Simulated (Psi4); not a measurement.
Interaction energy of H3N ··· CH4 (SMILES N and C), singlet. Monomers: optimised at B3LYP-D3(BJ) (def2-TZVP), held rigid. Orientation: lowest of the rigid-body minima from ten starts at GFN2-xTB. R is the distance of the centres of mass, along which the second monomer moves.

Geometry at R = 3.50 Å (first 4 atoms: monomer A):
```
9

N     -0.0011     0.0002     0.2791
H     -0.5284    -0.7807    -0.0944
H     -0.4113     0.8481    -0.0952
H      0.9407    -0.0677    -0.0894
C      0.1472    -0.0229     3.7097
H      0.8574     0.7335     4.0409
H      0.4833    -1.0053     4.0386
H     -0.8325     0.1873     4.1365
H      0.0806    -0.0072     2.6227
```

Computed with: revPBE-D3(BJ)/def2-TZVP, counterpoise-corrected (Psi4); M06-2X/def2-TZVP, counterpoise-corrected (Psi4); PBE-D3(BJ)/def2-TZVP, counterpoise-corrected (Psi4); SCS-MP2/aug-cc-pVTZ = DF-SCS-MP2/aug-cc-pVTZ, frozen core, counterpoise-corrected run with Psi4 1.11; MP2/aug-cc-pVTZ = Psi4 with DF-MP2/aug-cc-pVTZ, frozen core, counterpoise-corrected.

Interaction energies in kJ/mol (negative: bound); R is the distance of the centres of mass, d the N1···H9 distance.

```
R / Å  d / Å  revPBE-D3(BJ)/def2-TZVP  M06-2X/def2-TZVP  PBE-D3(BJ)/def2-TZVP  SCS-MP2/aug-cc-pVTZ  MP2/aug-cc-pVTZ
-----  -----  -----------------------  ----------------  --------------------  -------------------  ---------------
2.91    1.76                    36.85             39.27                 31.59                44.57            39.68
3.10    1.95                    16.16             17.35                 11.84                21.35            17.88
3.27    2.12                     6.13              6.67                  2.53                 9.92             7.35
3.50    2.35                    -0.45             -0.18                 -3.20                 2.19             0.47
3.69    2.54                    -2.62             -2.33                 -4.77                -0.59            -1.83
3.93    2.78                    -3.35             -2.94                 -4.89                -1.88            -2.71
4.17    3.02                    -3.15             -2.66                 -4.22                -2.06            -2.63
4.49    3.33                    -2.49             -2.05                 -3.11                -1.73            -2.07
4.98    3.82                    -1.58             -1.36                 -1.79                -1.08            -1.25
5.69    4.53                    -0.76             -0.65                 -0.76                -0.51            -0.58
6.69    5.53                    -0.24             -0.18                 -0.23                -0.19            -0.22
8.02    6.86                    -0.07             -0.05                 -0.07                -0.06            -0.07
```

Lowest grid point: revPBE-D3(BJ)/def2-TZVP -3.35 kJ/mol at R = 3.93 Å; M06-2X/def2-TZVP -2.94 kJ/mol at R = 3.93 Å; PBE-D3(BJ)/def2-TZVP -4.89 kJ/mol at R = 3.93 Å; SCS-MP2/aug-cc-pVTZ -2.06 kJ/mol at R = 4.17 Å; MP2/aug-cc-pVTZ -2.71 kJ/mol at R = 3.93 Å.
